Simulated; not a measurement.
in.yaml

```yaml
crystal:
  periodic: [false, false, false]
  atoms:
    - {symbol: C, position_ang: [0.000000, 0.000000, 1.963452]}
    - {symbol: Mg, position_ang: [0.000000, 0.000000, -0.133469]}
    - {symbol: H, position_ang: [0.000000, 0.000000, -1.829984]}
basis:
  gaussian: {orbitals: 6-31G}
magnetization: {spin_polarized: false, initial_magnetization: 1}
correlation: {method: sc_nevpt2, electrons: all, active_space: {window: {electrons: 3, orbitals: 3}}}
output: {forces: true}
```

```sh
$ dft run in.yaml --threads 1 --pin off --events-out ev --progress --plain --max-ram 2393MiB
```

Log:

```
291 factors; integrals over basis functions are off by at most 9.7e-5 eV
mean field evaluation 1: about -6470.3909 eV, gradient 8.7e0 eV
mean field evaluation 2: about -6470.4111 eV, gradient 8.7e0 eV
mean field evaluation 4: about -6471.1482 eV, gradient 1.3e0 eV
mean field evaluation 8: about -6471.1729 eV, gradient 9.7e-4 eV
mean field evaluation 16: about -6470.3976 eV, gradient 2.5e-1 eV
mean field evaluation 32: about -6464.2548 eV, gradient 4.5e0 eV
mean field evaluation 64: about -6464.9739 eV, gradient 2.3e0 eV
mean field evaluation 96: about -6470.3984 eV, gradient 1.5e-2 eV
mean field -6471.17293031 eV, -237.8112188704 hartree, gradient 2.2e-6 eV, S^2 0.750000; 13 other end points of the search recorded, 0 dependent functions left out
reference -6471.17293031 eV, -237.8112188704 hartree; 10, 9 occupied and 14, 15 virtual orbitals, 291 factors
state -6471.65827157 eV, -237.8290548327 hartree
state -6471.65827157 eV, -237.8290548327 hartree; corrected -6473.12702305 eV, -237.8830304539 hartree
the calculation of the forces begins
Total energy: -6473.12702305 eV, -237.8830304539 hartree
Atom 0 at     0.000000     0.000000     1.963452 Å, force    -0.000000    -0.000000     1.667391 eV/Å
Atom 1 at     0.000000     0.000000    -0.133469 Å, force     0.000000     0.000000    -1.258735 eV/Å
Atom 2 at     0.000000     0.000000    -1.829984 Å, force    -0.000000    -0.000000    -0.408655 eV/Å
Dipole moment:    -0.000000    -0.000000    -0.179236 e Å
```

Forces (eV/Å):
```
C    0.000  0.000  1.667
Mg   0.000  0.000 -1.259
H    0.000  0.000 -0.409
```

Ran on 1 thread of Arm Neoverse V1, shared host: 0.69 s wall, 0.15 GiB peak host memory.
